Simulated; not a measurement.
Input for the program: R-wB97M-V/def2-TZVPPD on C2H6O (SMILES COC). Files ending in .json are basis or fitting sets from the Basis Set Exchange.

Input:
```yaml
crystal:
  periodic: [false, false, false]
  atoms:
    - {symbol: C, position_ang: [-1.09741848, -0.54396462, 4.03403438]}
    - {symbol: O, position_ang: [-0.18114784, 0.38516591, 3.47276757]}
    - {symbol: C, position_ang: [1.14887916, 0.20482082, 3.93789103]}
    - {symbol: H, position_ang: [-1.14588871, -0.42526526, 5.12089322]}
    - {symbol: H, position_ang: [-0.80839781, -1.57324093, 3.79603673]}
    - {symbol: H, position_ang: [-2.07318932, -0.33344088, 3.60168606]}
    - {symbol: H, position_ang: [1.19989932, 0.35610146, 5.02058141]}
    - {symbol: H, position_ang: [1.76713584, 0.94715284, 3.43781421]}
    - {symbol: H, position_ang: [1.51698864, -0.79795837, 3.69598783]}
basis:
  gaussian:
    orbitals: def2-TZVPPD.json
hamiltonian:
  xc: {name: wB97M-V}
scf: {lower_state_search: off}
```

The head of its log:

```
WARN dft: RAYON_NUM_THREADS=1 ignored (pool sized by the plan → 1); use --threads N
Functional definition: wB97M-V
these checks for a lower state are left out or cut short: stability, starts, cluster_reference, orbital_swaps, neighbouring_geometries, increment
integrals: 0.12 GiB planned
886 factors; their error is unknown
integrals: 0.15 GiB planned
302 factors; integrals over basis functions are off by at most 2.5e-5 eV
mean field: 1.27 GiB planned
mean field evaluation 1: about -4215.1266 eV, gradient 3.8e1 eV
mean field evaluation 2: about -4215.9898 eV, gradient 3.4e1 eV
```

Question: What total energy does the run end on?

Answer: -155.0101 hartree.
